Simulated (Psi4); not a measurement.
# TPSS/def2-TZVP run of AlHCl2 (SMILES [H][Al]([Cl])[Cl])

What is the vertical ionisation energy of AlHCl2 at TPSS/def2-TZVP? 

The results are computed with Psi4 1.11.

2 further runs of the same task are left out: 2 set aside as unsound or not needed.

**1. The structure to begin with**

AlHCl2: 4 atoms, total charge 0, spin state singlet. SMILES: `[H][Al]([Cl])[Cl]`. Geometry: a GFN2-xTB relaxation, a rough one for these elements and not checked as a minimum.

Bond lengths: Al1–Cl2 2.022 Å, Al1–Cl3 2.023 Å, Al1–H4 1.522 Å. Angles: Cl2–Al1–Cl3 124.1°, Cl2–Al1–H4 118.0°, Cl3–Al1–H4 117.9°.

**2. The energy at TPSS/def2-TZVP**

calc.py

```python
import psi4

psi4.set_memory('1600 MB')
psi4.set_num_threads(1)
psi4.core.set_output_file('psi4.out', False)

m = psi4.geometry("""
0 1
Al    -0.047750    -0.080660    -0.000420
Cl     1.971850    -0.182600     0.014280
Cl    -1.095680     1.649890    -0.015830
H     -0.828410    -1.386630     0.001980
units angstrom
symmetry c1
no_reorient
no_com
""")

psi4.set_options({
    'basis': 'def2-TZVP',
    'reference': 'rks',
    'puream': True,
    'e_convergence': 1e-09,
    'd_convergence': 1e-08,
    'scf_type': 'pk',
    'dft_radial_points': 99,
    'dft_spherical_points': 590,
})

e_tot = psi4.energy('tpss')
print(f'tpss energy: {e_tot:.10f} Eh')
```

Command:

```sh
$ python calc.py
```

psi4.out, shortened:

```text
[...]
  Running in c1 symmetry.
[...]
  Nuclear repulsion =  168.858064411667357
[...]
  Multiplicity = 1
[...]
  Nalpha       = 24
  Nbeta        = 24
[...]
    Number of basis functions: 117
[...]
   @RKS iter   1: -1163.55295454926727   -1.04824e-01   4.77886e-03 ADIIS/DIIS
[...]
   @RKS iter  11: -1163.65805189836965   -9.09495e-13   3.47867e-09 DIIS
[...]
    Orbital Energies [Eh]
    ---------------------
    Doubly Occupied:
       1A   -100.990035     2A   -100.989929     3A    -55.658223
       4A     -9.243254     5A     -9.243131     6A     -7.017777
       7A     -7.017658     8A     -7.015159     9A     -7.015037
      10A     -7.014058    11A     -7.013936    12A     -4.025913
      13A     -2.599493    14A     -2.593384    15A     -2.590312
      16A     -0.777220    17A     -0.766194    18A     -0.419243
      19A     -0.359903    20A     -0.340726    21A     -0.326192
      22A     -0.311201    23A     -0.302560    24A     -0.294792
[...]
  @RKS Final Energy: -1163.65805189836965
   => Energetics <=
    Nuclear Repulsion Energy =            168.8580644116673568
    One-Electron Energy =               -1945.6472643628235346
    Two-Electron Energy =                 688.8581395938085734
    DFT Exchange-Correlation Energy =     -75.7269915410220591
    Empirical Dispersion Energy =           0.0000000000000000
    VV10 Nonlocal Energy =                  0.0000000000000000
    Total Energy =                      -1163.6580518983696493
[...]
 Multipole Moments:
 ------------------------------------------------------------------------------------
     Multipole            Electronic (a.u.)      Nuclear  (a.u.)        Total (a.u.)
 ------------------------------------------------------------------------------------
 L = 1.  Multiply by 2.5417464519 to convert [e a0] to [Debye]
 Dipole X            :        -25.4982708           25.4087473           -0.0895236
 Dipole Y            :        -42.6890573           42.5353162           -0.1537411
 Dipole Z            :          0.0554337           -0.0563705           -0.0009368
 Magnitude           :                                                    0.1779092
[...]
```

Standard output:

```text
tpss energy: -1163.6580518984 Eh
```

Wall time 18 s (1 thread of Intel Xeon 6975P-C (Granite Rapids), shared host); peak memory 0.7 GiB.

**3. The doublet cation: energy and forces at UTPSS/def2-TZVP**

job.inp

```
memory 1600 mb

molecule {
  1 2
  Al    -0.047750    -0.080660    -0.000420
  Cl     1.971850    -0.182600     0.014280
  Cl    -1.095680     1.649890    -0.015830
  H     -0.828410    -1.386630     0.001980
  units angstrom
  symmetry c1
}

set {
  basis def2-TZVP
  reference uks
  puream true
  e_convergence 1e-09
  d_convergence 1e-08
  scf_type pk
  dft_radial_points 99
  dft_spherical_points 590
  maxiter 200
}

e_tot, wfn = gradient("tpss", return_wfn=True)
```

Command:

```sh
$ psi4 job.inp job.out -n 1
```

job.out, shortened:

```text
[...]
  Running in c1 symmetry.
[...]
  Nuclear repulsion =  168.858064411667328
[...]
  Multiplicity = 2
[...]
  Nalpha       = 24
  Nbeta        = 23
[...]
    Number of basis functions: 117
[...]
   @UKS iter   1: -1163.18755167873815    2.60579e-01   3.61351e-03 DIIS/ADIIS
[...]
   @UKS iter  19: -1163.25104651265133   -4.54747e-12   2.62407e-09 DIIS
[...]
   @S^2 Observed:                7.554196925E-01
[...]
  @UKS Final Energy: -1163.25104651265133
   => Energetics <=
    Nuclear Repulsion Energy =            168.8580644116673284
    One-Electron Energy =               -1933.7765273510835868
    Two-Electron Energy =                 677.0617864848697991
    DFT Exchange-Correlation Energy =     -75.3943700581049256
    Empirical Dispersion Energy =           0.0000000000000000
    VV10 Nonlocal Energy =                  0.0000000000000000
    Total Energy =                      -1163.2510465126513282
[...]
 Multipole Moments:
 ------------------------------------------------------------------------------------
     Multipole            Electronic (a.u.)      Nuclear  (a.u.)        Total (a.u.)
 ------------------------------------------------------------------------------------
 L = 1.  Multiply by 2.5417464519 to convert [e a0] to [Debye]
 Dipole X            :          0.5389742           -1.0041961           -0.4652218
 Dipole Y            :          0.9034720           -1.6807464           -0.7772744
 Dipole Z            :         -0.0026461            0.0024832           -0.0001629
 Magnitude           :                                                    0.9058625
[...]
  -Total Gradient:
     Atom            X                  Y                   Z
    ------   -----------------  -----------------  -----------------
       1       -0.009092015098    -0.015687405374     0.000030377410
       2       -0.026321135584     0.007504386922    -0.000214882123
       3        0.018937670811    -0.019349824486     0.000228495982
       4        0.016451401013     0.027492285168    -0.000043841567
[...]
```

Run time: 49 s. Hardware: 1 thread of Intel Xeon 6975P-C (Granite Rapids), shared host; peak memory 0.7 GiB.

**4. Results**

At TPSS/def2-TZVP:

| quantity | value |
| --- | --- |
| singlet AlHCl2: total energy | -1163.65805 Eh |
| singlet AlHCl2: dipole moment | 0.45 D |
| singlet AlHCl2: HOMO energy | -8.02 eV |
| singlet AlHCl2: LUMO energy | -1.82 eV |
| singlet AlHCl2: HOMO–LUMO gap | 6.20 eV |
| doublet cation: total energy | -1163.25105 Eh |
| doublet cation: HOMO energy (highest over α and β) | -14.28 eV |
| doublet cation: LUMO energy (lowest over α and β) | -14.12 eV |
| doublet cation: ⟨S²⟩ | 0.755 |
| doublet cation: largest force on an atom | 1.647 eV/Å |
| vertical ionisation energy (to the doublet cation) | 11.075 eV |

Removing an electron at fixed nuclei costs 11.08 eV (255 kcal/mol). −ε(HOMO) before ionisation, 8.02 eV, is 3.05 eV below this ionisation energy.
